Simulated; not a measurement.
Reaction (hydrogenolysis of a C–O bond): `NC#CO` + H₂ → `C#CN` + H₂O

Computed with an electronic-structure code on PBE0-D4/def2-TZVP structures; ΔE is electronic, products minus reactants. CCSD(T)/CBS is the MP2 limit (def2-TZVPP, def2-QZVPP) plus CCSD(T) − MP2 in def2-TZVPP, frozen cores. This one scheme is used for every species. Functionals use def2-TZVPP. Each species was taken in one conformer, which may not be the lowest.

| level | ΔE (kJ/mol) | difference from CCSD(T)/CBS |
| --- | --- | --- |
| LDA (SPW92) | -101.0 | 35.6 |
| r2SCAN0-D4 | -123.0 | 13.6 |
| BHLYP-D4 | -127.5 | 9.1 |
| CAM-B3LYP-D4 | -121.5 | 15.1 |
| ωB97M-V | -124.7 | 11.9 |
| B2PLYP | -127.7 | 8.9 |
| PBE-QIDH | -127.0 | 9.6 |
| revPBE | -114.0 | 22.6 |
| BLYP | -117.6 | 19.0 |
| r2SCAN | -119.2 | 17.4 |
| BHLYP | -129.4 | 7.2 |
| CCSD/def2-SVP | -115.2 | 21.4 |
| HF/def2-TZVPP | -138.9 | -2.3 |
| SCS-MP2/def2-QZVPP | -136.4 | 0.2 |
| HF/CBS(def2) | -139.8 | -3.2 |
| CCSD/CBS(def2) | -139.7 | -3.1 |
| CCSD(T)/CBS | -136.6 | 0 |

What do rigid-rotor, harmonic-oscillator terms from PBE0-D4/def2-TZVP frequencies (298.15 K, 1 bar) make of the CCSD(T)/CBS value? (Estimate.)

Computed: ΔZPE = +14.8 kJ/mol, ΔH = -123.3 kJ/mol, ΔS = 28 J/(mol·K), ΔG = -131.8 kJ/mol.

Largest T1 diagnostic among the species: 0.013.

From r2SCAN to r2SCAN0 (25 % exact exchange), in def2-TZVPP and without D4, ΔE moves by −4.4 kJ/mol. At CCSD(T), def2-SVP lies +24.9 kJ/mol from the extrapolated value and def2-TZVPP +4.4 kJ/mol. Leaving LDA and LC-ωPBE aside and taking each functional with its dispersion term where it has one, the values, not all of them listed here, spread over 18.9 kJ/mol, from B2PLYP to revPBE-D4. LDA lies +10.5 kJ/mol from PBE without D4.

CCSD(T)/CBS has its own doubt, a few kJ/mol and more with outer-core shells, so smaller differences from it don't rank the levels.

Wall-clock times of runs on species here (2 to 7 atoms): CCSD(T)/def2-SVP single point (4 runs), 0.1 to 1.1 s each; PBE-D4/def2-TZVPP single point (4 runs), 0.1 to 1.2 s each; B3LYP-D4/def2-TZVPP single point (4 runs), 0.1 to 1.4 s each; wB97M-V/def2-TZVPP single point (4 runs), 0.15 to 3.8 s each; CCSD(T)/def2-TZVPP single point (4 runs), 0.1 to 18 s each; PBE0-D4/def2-TZVP vibrational analysis (4 runs), 0.15 to 39 s each. They ran on 2 threads of Intel Xeon Platinum 8488C (where recorded). Some hosts were shared, so the times are rough. The program was a development build.
